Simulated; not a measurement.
One start relaxed at several levels (unnamed code in def2-TZVP; correlated levels with the program's default frozen cores; the program runs unrestricted): BH, multiplicity 3.

```xyz
2

B      0.6093    -0.0088     0.0007
H     -0.6093     0.0088    -0.0007
```
Charge 0, spin multiplicity 3.

MP2 started from a stationary point reached with r2SCANh/def2-TZVP; CCSD(T) started from a stationary point reached with r2SCANh/def2-TZVP. Bonds are judged by distance (1.2 times the sum of covalent radii, 1.32 for bridging hydrogen, 1.5 where pieces are held stiffly; atoms across a flat four-ring of two O, N, S or halogen bridges, and doubly bridged s-block atoms, are not joined).

The multiplicity alone is fixed; the levels may sit in different spatial states.

```json
[
 {"level": "r2SCANh", "first stationary point": "minimum", "lowering from it (kcal/mol)": "0.0", "final structure": "same bonds", "point group": "C∞v", "B–H bonds (Å)": "1.192", "lowest mode (cm⁻¹)": "2648", "rough cost (core-s, shared machine)": "7"},
 {"level": "CAM-B3LYP", "first stationary point": "minimum", "lowering from it (kcal/mol)": "0.0", "final structure": "same bonds", "point group": "C∞v", "B–H bonds (Å)": "1.191", "lowest mode (cm⁻¹)": "2638", "rough cost (core-s, shared machine)": "6"},
 {"level": "MP2", "first stationary point": "minimum", "lowering from it (kcal/mol)": "0.0", "final structure": "same bonds", "point group": "C∞v", "B–H bonds (Å)": "1.186", "lowest mode (cm⁻¹)": "2722", "rough cost (core-s, shared machine)": "4 (from a pre-relaxed start)"},
 {"level": "CCSD(T)", "first stationary point": "minimum", "lowering from it (kcal/mol)": "0.0", "final structure": "same bonds", "point group": "C∞v", "B–H bonds (Å)": "___", "lowest mode (cm⁻¹)": "___", "rough cost (core-s, shared machine)": "20 (from a pre-relaxed start)"}
]
```

Problem. Estimate the withheld CCSD(T) entries.

Solution. 
- CCSD(T), B–H bonds (Å): 1.195
- CCSD(T), lowest mode (cm⁻¹): 2625

r2SCANh: At this level the state lies 17.3 kcal/mol above the end found at multiplicity 1, a state with doubts of its own.
r2SCANh, CAM-B3LYP: At the end point <S²> = 2.00.
CAM-B3LYP: At this level the state lies 25.4 kcal/mol above the end found at multiplicity 1.
MP2: At this level the state lies 22.5 kcal/mol above the end found at multiplicity 1.
MP2, CCSD(T): At the end point <S²> of the reference = 2.00.
CCSD(T): At this level the state lies 30.0 kcal/mol above the end found at multiplicity 1.
